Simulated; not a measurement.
Anti-La2O3-type Mg3Sb2, treated with r²SCAN+SOC (PAW).

Run with plane-wave cutoff 560 eV, 12×12×6 k mesh (along the axes of the cell as run), Fermi–Dirac smearing 0.01 eV, PAW data made under PBE.

Cell (measured lattice):

```xyz
5
Lattice="4.5619 0.0000 0.0000 -2.2809 3.9507 0.0000 0.0000 0.0000 7.2294" Properties=species:S:1:pos:R:3 pbc="T T T"
Mg     0.0000     0.0000     0.0000
Mg     0.0000     2.6338     4.5722
Mg     2.2809     1.3169     2.6573
Sb     0.0000     2.6338     1.6260
Sb     2.2809     1.3169     5.6034
```

Problem. Give the computed band gap and smallest direct gap on the k points sampled.

Solution. 
* **band gap**: 0.46 eV (indirect)
* **smallest direct gap on the k points sampled**: 1.67 eV

Note: cell and atoms aren't relaxed at this level (largest force component 0.17 eV/Å).

Computed values are for the static lattice.

The result took very roughly 17 core-minutes.
